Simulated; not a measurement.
Input file:

```yaml
crystal:
  periodic: [false, false, false]
  atoms:
    - {symbol: O, position_ang: [0.000000, 0.000000, 0.328833]}
    - {symbol: Be, position_ang: [0.000000, 0.000000, -1.601167]}
    - {symbol: H, position_ang: [0.000000, 0.000000, 1.272333]}
basis:
  gaussian: {orbitals: 6-31G}
magnetization: {spin_polarized: false, initial_magnetization: 1}
correlation: {method: fci, electrons: outside_noble_gas}
```

```sh
$ dft run in.yaml --threads 1 --pin off --events-out ev --progress --plain --max-ram 2393MiB
```

Log:

```
385 factors; integrals over basis functions are off by at most 1.1e-7 eV
mean field evaluation 1: about -2444.7579 eV, gradient 3.9e1 eV
mean field evaluation 2: about -2444.7590 eV, gradient 3.9e1 eV
mean field evaluation 4: about -2448.5272 eV, gradient 1.9e0 eV
mean field evaluation 8: about -2448.5780 eV, gradient 7.5e-2 eV
mean field evaluation 16: about -2446.4951 eV, gradient 1.5e-1 eV
mean field -2448.57806301 eV, -89.9835841100 hartree, gradient 7.6e-6 eV, S^2 0.750000; 4 other end points of the search recorded, 0 dependent functions left out
mean field evaluation 32: about -2448.4495 eV, gradient 2.3e0 eV
mean field evaluation 64: about -2446.5374 eV, gradient 2.3e-1 eV
determinant -2448.57806301 eV, -89.9835841100 hartree, with singles and doubles -2452.58367179 eV, -90.1307875172 hartree
determinant -2446.49522743 eV, -89.9070413140 hartree, with singles and doubles -2450.41488322 eV, -90.0510860073 hartree
2 core orbitals not correlated: weight in the atoms' cores, before any rotation towards them, 1.000 or more for the frozen orbitals, at most 0.000 for the correlated occupied ones
reference -2448.57806301 eV, -89.9835841100 hartree; 5, 4 occupied and 13, 14 virtual orbitals, 385 factors
state -2452.71904016 eV, -90.1357622132 hartree
Total energy: -2452.71904016 eV, -90.1357622132 hartree
```

Natural occupations: 1.9833 1.9603 1.9573 1.9573 0.9963 0.0358 0.0358 0.0289 0.0230 0.0067 0.0067 0.0041 0.0017 0.0011 0.0008 0.0004 0.0003 0.0003.

Ran on 1 thread of INTEL XEON PLATINUM 8581C, shared host: 82 s wall, 0.78 GiB peak host memory.

Hardware: one thread of Intel Xeon Platinum 8581C. The machine was shared, and the program was a development build.
